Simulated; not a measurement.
A nudged elastic band was laid between two geometries of AlClH$_{2}$ (4 atoms, charge 0, multiplicity 1).

The calculation used an electronic-structure code, RKS r2SCANh-D4/cc-pVDZ.

```json
{
 "movable images": "9",
 "climbing image": "yes",
 "spring": "5.0 eV/Å²",
 "optimiser": "quadratic models (default)",
 "start path": "through a guess of the saddle point",
 "force threshold": "0.05 eV/Å",
 "iteration limit": "60",
 "end points": "relaxed"
}
```

Image 0:

```xyz
4
Properties=species:S:1:pos:R:3
Al 0.457 0.000 0.108
Cl 0.822 0.000 2.207
H 1.721 0.000 -0.838
H -1.053 0.000 -0.352
```

Image 10:

```xyz
4
Properties=species:S:1:pos:R:3
Al 0.040 0.000 -0.938
Cl 1.715 0.000 1.968
H 1.762 0.000 0.640
H -1.570 0.000 -0.546
```

Q: Which bonds break or form, and what moves?

A: Bonds broken: Al1–Cl2, Al1–H3. Bonds formed: Cl2–H3. AlClH2 becomes AlH + ClH.

Q: Give the energies along the band, and the barrier.

A: It converged. The highest image is number 7 of 0 to 10, 2.95 eV above the first end and 0.11 eV above the last; the last end lies 2.84 eV above the first. A vibrational analysis at the climbing image gives one clearly imaginary mode, 620i cm⁻¹: a first-order saddle point. The orbitals stay closed-shell, which can raise the energy where a bond breaks towards radicals; this wasn't checked here.

```tsv
image	path coordinate (Å)	energy (eV)	Al1–Cl2 (Å)	Al1–H3 (Å)	Cl2–H3 (Å)
0	0.00	0.00	2.13	1.58	3.18
1	0.23	0.08	2.13	1.57	2.95
2	0.46	0.34	2.13	1.57	2.70
3	0.69	0.82	2.17	1.56	2.45
4	0.92	1.51	2.25	1.55	2.21
5	1.15	2.26	2.37	1.57	1.99
6	1.38	2.79	2.51	1.64	1.77
7	1.61	2.95	2.65	1.76	1.56
8	1.90	2.87	2.91	2.04	1.38
9	2.19	2.84	3.18	2.27	1.33
10	2.49	2.84	3.36	2.34	1.33
```

Q: What is the geometry of the highest image?

A: 
```xyz
4
Properties=species:S:1:pos:R:3
Al 0.251 0.000 -0.658
Cl 1.281 0.000 1.779
H 1.735 0.000 0.285
H -1.319 0.000 -0.281
```

Q: What are the harmonic wavenumbers there?

A: 620i, 294, 483, 610, 1375, 1818 cm⁻¹.

Time of the run: 62 s on 1 thread of Intel(R) Xeon(R) 6975P-C (Granite Rapids), on a shared host, peak memory 0.13 GiB.
